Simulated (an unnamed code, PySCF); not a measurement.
Molecule: C$_{4}$H$_{3}$O, charge 0, multiplicity 2. It need not be the lowest isomer of its formula. 
Coordinates optimised at B3LYP-D3(BJ)/def2-TZVP (unnamed code):
```xyz
8

O     -0.0158     0.0735     1.1871
C     -0.0013     1.1175     0.3682
C     -0.0084    -1.0430     0.3697
C      0.0153     0.7892    -0.9425
C      0.0103    -0.6539    -0.9272
H     -0.0184    -1.9916     0.8740
H      0.0289     1.4470    -1.7919
H      0.0198    -1.3023    -1.7876
```
Charge 0, spin multiplicity 2.

Total electronic energies in hartree. Cores are frozen in the correlated levels unless marked. UHF or UKS for open shells. No spin-orbit coupling. No relativistic terms. CBS(X,Y): correlation extrapolated as X^-3; Hartree-Fock from the larger set. [CCSD(T)-MP2]/basis is that difference in the basis named.

The UHF reference is spin-contaminated (<S^2> 0.32 over the pure value in the largest basis). 

```
level                                                     program  energy (Eh)
-------------------------------------------------  --------------  -----------
B97M-V/def2-TZVPD                                         unnamed   -229.39545
PBE0-D3(BJ)/def2-TZVP                             unnamed + dftd3   -229.15336
PBE0/def2-TZVPD                                           unnamed   (withheld)
BHLYP/def2-TZVPD                                          unnamed   -229.27862
TPSSh-D3(BJ)/def2-TZVPD                             PySCF + dftd3   -229.43499
TPSSh-D4/def2-TZVPD                                 PySCF + dftd4   -229.43567
r2SCAN0-D4/def2-TZVPD                             unnamed + dftd4   -229.26106
HSE06/def2-TZVPD                                          unnamed   -229.13758
CAM-B3LYP-D4/def2-TZVPD                           unnamed + dftd4   -229.30685
LC-wPBE-D3(BJ)/def2-TZVPD                         unnamed + dftd3   -229.25826
B2GP-PLYP/def2-TZVPD                                      unnamed   -229.17925
RI-MP2/CBS(cc-pVTZ,cc-pVQZ)                               unnamed    -228.9681
CCSD/STO-3G                                               unnamed   -225.40259
CCSD(T)/6-31G                                             unnamed   -228.35536
RI-MP2/CBS(cc-pVTZ,cc-pVQZ)+[CCSD(T)-MP2]/cc-pVTZ         unnamed    -229.0452
```

Problem. Fill in the missing entries.

Solution. 
- PBE0/def2-TZVPD, energy (Eh): -229.14938
